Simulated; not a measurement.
Basis-set extrapolation for C2H3NS (`N=CC=S`) (PBE0-D4/def2-TZVP geometry, frozen core, the Gaussian-basis code of the program). Multiplicity 1, RHF reference.

```json
{"": "HF", "def2-TZVPP": "-529.472392", "def2-QZVPP": "-529.489183"}
{"": "MP2 correlation", "def2-TZVPP": "-0.687446", "def2-QZVPP": "-0.736455"}
{"": "CCSD(T) correlation", "def2-TZVPP": "-0.753723", "def2-QZVPP": "not run"}
```

Energies in hartree. Use E(X) = E(∞) + A·exp(−7.88·√X) for Hartree–Fock and E(X) = E(∞) + B·X^(−2.97) for correlation, with X = 3 and 4, and add CCSD(T) minus MP2 of the smaller set to the MP2 limit.

Question: What is the CCSD(T) energy at the basis-set limit?

Answer: HF limit: -529.489183 + (-0.016791) × 0.13774 = -529.49150. MP2 limit: -0.736455 + (-0.049009) × 0.74074 = -0.77276. Higher-order term: -0.753723 − (-0.687446) = -0.06628. Total: -530.33054 hartree, 274.2 kJ/mol below CCSD(T)/def2-TZVPP.

Wall times of runs on this molecule (7 atoms): PBE0-D4/def2-TZVPP single point, 2.5 s; PBE0-D4/def2-TZVP vibrational analysis, 80 s. They ran on 2 threads of Arm Neoverse V1. The hosts were shared, and the program was a development build.
